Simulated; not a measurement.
The volume per atom in a series of structures.

Cell A: Li4Br2O (spinel, Fd-3m), 14 atoms in the cell; this is a structure built by hand that this text hasn't matched to a measured one, k-point mesh 6×6×6 on the run's own vectors.
```
CELL_PARAMETERS angstrom
      0.00000     5.03980     5.03980
      5.03980     0.00000     5.03980
      5.03980     5.03980     0.00000
ATOMIC_POSITIONS crystal
  O  0.25000 0.25000 0.25000
  O  0.00000 0.00000 0.00000
  Br 0.62500 0.12500 0.62500
  Br 0.12500 0.62500 0.62500
  Br 0.62500 0.62500 0.12500
  Br 0.62500 0.62500 0.62500
  Li 0.89515 0.89515 0.89515
  Li 0.35485 0.93545 0.35485
  Li 0.31455 0.89515 0.89515
  Li 0.35485 0.35485 0.93545
  Li 0.89515 0.31455 0.89515
  Li 0.35485 0.35485 0.35485
  Li 0.89515 0.89515 0.31455
  Li 0.93545 0.35485 0.35485
```

Cell B: Li4Br2O (I4/mmm), 7 atoms in the cell; this is a structure built by hand that this text hasn't matched to a measured one, k-point mesh 10×10×10 on the run's own vectors.
```yaml
crystal:
  lattice:
    - [0.00000, -3.93742, 0.00000]
    - [3.93742, 0.00000, 0.00000]
    - [-1.96871, 1.96871, 6.96722]
  atoms:
    - { symbol: O, position: [0.00000, 0.00000, 0.00000] }
    - { symbol: Br, position: [0.34800, 0.34800, 0.69600] }
    - { symbol: Br, position: [0.65200, 0.65200, 0.30400] }
    - { symbol: Li, position: [0.00000, 0.50000, 0.00000] }
    - { symbol: Li, position: [0.50000, 0.00000, 0.00000] }
    - { symbol: Li, position: [0.13615, 0.13615, 0.27230] }
    - { symbol: Li, position: [0.86385, 0.86385, 0.72770] }
```

Plane-wave PAW calculations with the program, its default PAW set. Each column's cells are at rest at that level. No structure search was made; lower ones may exist. The meshes named are those of the closing points.

Values (Å³):

| cell | PBE | r2SCAN (own geometry) |
|---|---|---|
| A | 18.29 | 17.98 |
| B | 15.43 | 15.03 |

With PBE the value of A exceeds that of B by 2.86 Å³. With r2SCAN (own geometry) the value of A exceeds that of B by 2.95 Å³.
